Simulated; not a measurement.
## Molecular dynamics of C2H4B

Input file:

```yaml
crystal:
  periodic: [false, false, false]
  atoms:
    - { symbol: B, position_ang: [-0.910701, -0.160528, -0.410952] }
    - { symbol: C, position_ang: [0.362234, 0.444975, -0.737336] }
    - { symbol: C, position_ang: [0.347609, -0.086929, 0.628526] }
    - { symbol: H, position_ang: [-2.066213, -0.47829, -0.496066] }
    - { symbol: H, position_ang: [1.189294, 0.57987, -1.44724] }
    - { symbol: H, position_ang: [-0.043865, 0.506197, 1.490709] }
    - { symbol: H, position_ang: [1.121623, -0.805304, 0.972359] }
magnetization:
  spin_polarized: true
  initial_magnetization: 1
basis:
  gaussian: { orbitals: def2-SVP }
hamiltonian:
  xc: pbe
  dispersion: d4
md:
  timestep: 1.0
  n_steps: 300
  ensemble: nve
  temperature: 1000.0
  initial_velocities: maxwell_boltzmann
  seed: 643766
```

Launched with:

```bash
$ dft run input.yaml --threads 1 --pin off --max-ram 2048MiB --backend cpu --events-out ev --progress --plain --runs-dir out
```

It starts from a relaxed structure.

Output, in part (step lines, the closing report, with atoms numbered from 0):

```
md step     0: t =     0.00 fs  T =  1000.0 K  F+E_penalty+E_count = -2806.05436419 eV  E_kin = 0.646300 eV  conserved = -2805.40806420 eV  (28 SCF iters)
[... lines left out ...]
Total energy: -2805.71223112 eV, -103.1080227137 hartree
Atom 0 at    -0.919104    -0.158023    -0.399280 Å, force    -0.067837     0.287957    -0.098086 eV/Å
Atom 1 at     0.394514     0.395951    -0.777442 Å, force    -0.867568     0.315385     0.364594 eV/Å
Atom 2 at     0.341798    -0.099034     0.639590 Å, force    -0.677310     0.622227    -1.521725 eV/Å
Atom 3 at    -2.193988    -0.215828    -0.274562 Å, force     1.572980    -0.122952    -0.344158 eV/Å
Atom 4 at     1.198028     0.877711    -1.410259 Å, force    -0.664610    -0.711424     0.515712 eV/Å
Atom 5 at    -0.230678     0.465582     1.397490 Å, force     0.199367     0.300201     0.570940 eV/Å
Atom 6 at     1.202206    -0.623463     1.027972 Å, force     0.504978    -0.691394     0.512722 eV/Å
Dipole moment:     0.142393     0.036047     0.119109 e Å
```

The steps, from the saved trajectory:

| time (fs) | T (K) | potential energy less start (eV) | conserved less start (meV/atom) |
| --- | --- | --- | --- |
| 0.0 | 1000 | 0.000 | 0.00 |
| 10.0 | 375 | 0.412 | 1.16 |
| 20.0 | 404 | 0.400 | 2.14 |
| 30.0 | 397 | 0.402 | 1.81 |
| 40.0 | 636 | 0.242 | 0.88 |
| 50.0 | 587 | 0.272 | 0.72 |
| 60.0 | 528 | 0.318 | 1.83 |
| 70.0 | 438 | 0.378 | 2.05 |
| 80.0 | 245 | 0.501 | 1.79 |
| 90.0 | 502 | 0.332 | 1.42 |
| 100.0 | 693 | 0.204 | 0.73 |
| 110.0 | 531 | 0.311 | 1.15 |
| 120.0 | 542 | 0.307 | 1.58 |
| 130.0 | 477 | 0.351 | 1.88 |
| 140.0 | 459 | 0.356 | 0.90 |
| 150.0 | 491 | 0.336 | 0.91 |
| 160.0 | 589 | 0.279 | 1.86 |
| 170.0 | 379 | 0.415 | 1.93 |
| 180.0 | 468 | 0.356 | 1.76 |
| 190.0 | 420 | 0.388 | 1.81 |
| 200.0 | 533 | 0.307 | 0.65 |
| 210.0 | 634 | 0.242 | 0.74 |
| 220.0 | 409 | 0.399 | 2.48 |
| 230.0 | 596 | 0.268 | 0.94 |
| 240.0 | 309 | 0.453 | 0.93 |
| 250.0 | 697 | 0.205 | 1.23 |
| 260.0 | 464 | 0.359 | 1.86 |
| 270.0 | 322 | 0.454 | 2.25 |
| 280.0 | 486 | 0.343 | 1.57 |
| 290.0 | 472 | 0.351 | 1.46 |
| 300.0 | 480 | 0.342 | 0.83 |

All steps were run. The conserved energy stayed within 2.8 meV per atom of its start (net change 0.83 meV per atom), so the integration is sound. The temperature averaged 0.50 of the 1000 K drawn at the start: a run that starts near a minimum puts about half its kinetic energy into the potential. A run of 0.3 ps of so small a system gives no equilibrium averages.

The same pairs are bonded in the first frame and the last. Pairs count as bonded within 1.25 times the sum of covalent radii (0.12 Å more for H–H).

Last frame:

```xyz
7
Properties=species:S:1:pos:R:3
B -0.919 -0.158 -0.399
C 0.395 0.396 -0.777
C 0.342 -0.099 0.640
H -2.194 -0.216 -0.275
H 1.198 0.878 -1.410
H -0.231 0.466 1.397
H 1.202 -0.624 1.028
```

Run time: 6.1 min on 1 thread of INTEL(R) XEON(R) PLATINUM 8581C CPU @ 2.10GHz (Emerald Rapids), with other jobs on the host, peak memory 0.13 GiB.
